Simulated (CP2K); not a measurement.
**C2H2F2N (SMILES [H]/N=[C]/C(F)F) at GFN1-xTB**

What is the vertical ionisation energy of C2H2F2N at GFN1-xTB? 

The results are computed with CP2K 2026.2.

3 further runs of the same task are left out: 3 set aside as unsound or not needed.

**1. The molecule**

C2H2F2N has 7 atoms, charge 0, and is taken as a doublet. As SMILES, `[H]/N=[C]/C(F)F`. The coordinates come from a GFN2-xTB relaxation. This is one conformer, not always the lowest.

Bond lengths: N1–C2 1.228 Å, C2–C3 1.478 Å, C3–F4 1.354 Å, C3–F5 1.362 Å, N1–H6 1.012 Å, C3–H7 1.106 Å. Angles: N1–C2–C3 127.9°, C2–C3–F4 111.2°, C2–C3–F5 114.4°, F4–C3–F5 105.8°, C2–N1–H6 122.4°, C2–C3–H7 109.6°, F4–C3–H7 107.6°, F5–C3–H7 108.0°.

**2. Energy and gradient at GFN1-xTB**

Input file run.inp:

```
&GLOBAL
 PROJECT run
 RUN_TYPE ENERGY_FORCE
 PRINT_LEVEL MEDIUM
&END

&FORCE_EVAL
 METHOD QS
 &DFT
  MULTIPLICITY 2
  UKS T
  # Quickstep
  &QS
   METHOD XTB
   EPS_DEFAULT 1.0E-10
   &XTB
    GFN_TYPE 1
    CHECK_ATOMIC_CHARGES F
   &END
  &END
  &POISSON
   PERIODIC NONE
   POISSON_SOLVER ANALYTIC
  &END
  &SCF
   SCF_GUESS ATOMIC
   EPS_SCF 1.0E-06
   MAX_SCF 30
   &OT
    MINIMIZER DIIS
    PRECONDITIONER FULL_SINGLE_INVERSE
   &END
   &OUTER_SCF
    EPS_SCF 1.0E-06
    MAX_SCF 10
   &END
  &END
  # extra output
  &PRINT
   &MOMENTS
    PERIODIC F
    REFERENCE COM
    MAX_MOMENT 1
   &END
   &MO_CUBES
    NLUMO 3
    NHOMO -1
    WRITE_CUBE F
   &END
   &HIRSHFELD OFF
   &END
  &END
 &END
 &SUBSYS
  # box in angstrom
  &CELL
   ABC 18.4 19.2 18.7
   PERIODIC NONE
  &END
  &COORD
   N     -0.720010     1.261690     0.691610
   C     -0.340580     0.094340     0.644880
   C      0.351670    -0.590410    -0.466910
   F      1.168510    -1.567700    -0.006120
   F      1.138660     0.222660    -1.224650
   H     -1.204550     1.642470     1.494100
   H     -0.393700    -1.063040    -1.132910
  &END
  &TOPOLOGY
   &CENTER_COORDINATES
   &END
  &END
 &END
 &PRINT
  &FORCES ON
  &END
 &END
&END
```

On the command line:

```bash
OMP_NUM_THREADS=1 cp2k.psmp -i run.inp -o run.out
```

What it wrote:

```text
CP2K| version string:                                       CP2K version 2026.2
[...]
 GLOBAL| Method name                                                        CP2K
[...]
 GLOBAL| Run type                                                   ENERGY_FORCE
[...]
                             - Atoms:                                          7
[...]
                             - Spherical basis functions:                     24
[...]
 Number of electrons:                                                         15
[...]
     1 OT DIIS     0.80E-01    0.0     0.08990808       -18.4947232743 -1.85E+01
[...]
    17 OT DIIS     0.80E-01    0.0     0.00000062       -18.6817659227 -1.87E-10
  *** SCF run converged in    17 steps ***
[...]
 TB_DIPOLE| Moment [Debye]         -2.76323430       0.33796043       1.22901585
 TB_DIPOLE| Derivative [a.u.]       0.00000000       0.00000000       0.00000000
[...]
 ENERGY| Total FORCE_EVAL ( QS ) energy [hartree]            -18.681765922764608
 FORCES| Atomic forces [hartree/bohr]
 FORCES|   Atom     x               y               z               |f|
 FORCES|      1  1.21669651E-03  9.04602043E-04 -2.74737195E-03   3.13794645E-03
 FORCES|      2  2.21974053E-03 -5.34290382E-04  3.05299809E-03   3.81228430E-03
 FORCES|      3  3.12276911E-03 -2.83473514E-03 -5.79575781E-03   7.16786013E-03
 FORCES|      4 -3.27474426E-03  1.21607466E-03  1.01481468E-03   3.63766909E-03
 FORCES|      5 -4.12125383E-03  2.83228337E-04  2.73915796E-03   4.95660547E-03
 FORCES|      6 -1.40071858E-03  5.66424151E-04  1.56290327E-03   2.17382508E-03
 FORCES|      7  2.23751052E-03  3.98696326E-04  1.73255753E-04   2.27934851E-03
 FORCES| Sum    -5.24753851E-17 -1.10968092E-16  3.84647826E-16
 FORCES| Total atomic force                                       4.03759252E-16
[...]
```

It took 0.6 s on 1 thread of Arm Neoverse V1, shared host.

**3. The singlet cation, same level**

Input file molecule.inp:

```
&GLOBAL
  PROJECT_NAME molecule
  RUN_TYPE ENERGY_FORCE
  PRINT_LEVEL MEDIUM
&END
&FORCE_EVAL
  METHOD QS
  &DFT
    CHARGE 1
    MULTIPLICITY 1
    &QS
      METHOD XTB
      EPS_DEFAULT 1.0E-10
      &XTB
        GFN_TYPE 1
        CHECK_ATOMIC_CHARGES F
      &END
    &END
    &POISSON
      PERIODIC NONE
      POISSON_SOLVER ANALYTIC
    &END
    &SCF
      SCF_GUESS ATOMIC
      EPS_SCF 1.0E-06
      MAX_SCF 80
      ADDED_MOS 8
      &DIAGONALIZATION
        ALGORITHM STANDARD
      &END
      &MIXING
        METHOD BROYDEN_MIXING
        ALPHA 0.2
        NBUFFER 8
      &END
    &END
    &PRINT
      &MOMENTS
        PERIODIC F
        REFERENCE COM
        MAX_MOMENT 1
      &END
      &MO ON
        ENERGIES T
        OCCUPATION_NUMBERS T
        NDIGITS 6
        &EACH
          QS_SCF 0
        &END
        ADD_LAST NUMERIC
      &END
      &HIRSHFELD OFF
      &END
    &END
  &END
  &SUBSYS
    &CELL
      ABC [angstrom] 18.4 19.2 18.7
      PERIODIC NONE
    &END
    &COORD
      N     -0.720010     1.261690     0.691610
      C     -0.340580     0.094340     0.644880
      C      0.351670    -0.590410    -0.466910
      F      1.168510    -1.567700    -0.006120
      F      1.138660     0.222660    -1.224650
      H     -1.204550     1.642470     1.494100
      H     -0.393700    -1.063040    -1.132910
    &END
    &TOPOLOGY
      &CENTER_COORDINATES
      &END
    &END
  &END
  &PRINT
    &FORCES ON
    &END
  &END
&END
```

On the command line:

```bash
OMP_NUM_THREADS=1 cp2k.psmp -i molecule.inp > molecule.out 2>&1
```

What it wrote:

```text
CP2K| version string:                                       CP2K version 2026.2
[...]
 GLOBAL| Method name                                                        CP2K
[...]
 GLOBAL| Run type                                                   ENERGY_FORCE
[...]
                             - Atoms:                                          7
[...]
                             - Spherical basis functions:                     24
[...]
 Number of electrons:                                                         28
[...]
     1 NoMix/Diag. 0.20E+00    0.0     1.10161788       -17.8417204257 -1.78E+01
[...]
    48 Broy./Diag. 0.20E+00    0.0     0.00000048       -18.1596973771 -2.89E-07
  *** SCF run converged in    48 steps ***
[...]
 TB_DIPOLE| Moment [Debye]         -5.92224428       2.68444196       3.30512931
 TB_DIPOLE| Derivative [a.u.]       0.00000000       0.00000000       0.00000000
[...]
 ENERGY| Total FORCE_EVAL ( QS ) energy [hartree]            -18.159696804511352
 FORCES| Atomic forces [hartree/bohr]
 FORCES|   Atom     x               y               z               |f|
 FORCES|      1  1.61292503E-02 -1.15810625E-01  3.32408906E-02   1.21561550E-01
 FORCES|      2 -1.22993537E-02  1.26858366E-01 -3.55404080E-02   1.32315682E-01
 FORCES|      3  4.16818279E-02 -4.39408980E-02 -1.58038796E-02   6.25934494E-02
 FORCES|      4 -1.50688958E-02  1.36194054E-02 -5.49761318E-03   2.10424232E-02
 FORCES|      5 -2.47590106E-02 -4.08175255E-03  2.72874469E-02   3.70712027E-02
 FORCES|      6 -3.54696632E-03  2.17814200E-02 -3.18834535E-03   2.22974611E-02
 FORCES|      7 -2.13685186E-03  1.57408388E-03 -4.98091386E-04   2.70036497E-03
 FORCES| Sum     1.51354623E-16 -5.59448321E-17  2.26381414E-16
 FORCES| Total atomic force                                       2.78004659E-16
[...]
```

It took 0.36 s on 1 thread of Arm Neoverse V1, shared host.

**4. Results**

At GFN1-xTB:

| quantity | value |
| --- | --- |
| doublet C2H2F2N: total energy | -18.68177 Eh |
| doublet C2H2F2N: dipole moment (from atomic charges alone) | 3.04 D |
| doublet C2H2F2N: HOMO energy (highest over α and β) | -9.94 eV |
| doublet C2H2F2N: dispersion energy | -3.95 kJ/mol |
| doublet C2H2F2N: largest force on an atom | 0.369 eV/Å |
| singlet cation: total energy | -18.15970 Eh |
| singlet cation: HOMO energy | -20.49 eV |
| singlet cation: LUMO energy | -18.42 eV |
| singlet cation: HOMO–LUMO gap | 2.07 eV |
| singlet cation: dispersion energy | -3.95 kJ/mol |
| singlet cation: largest force on an atom | 6.804 eV/Å |
| vertical ionisation energy (to the singlet cation) | 14.206 eV |

The vertical ionisation energy comes to 14.21 eV (1371 kJ/mol). The largest force (doublet C2H2F2N) is 0.37 eV/Å: the shape isn't a stationary point for this species at this level. Only the singlet of the ionised species was computed; a triplet could lie lower. No empirical shift is applied, and without it xTB methods put this difference several eV too high. The dipole (doublet C2H2F2N) comes from point charges on the atoms alone, without atomic dipoles, so it is partial.
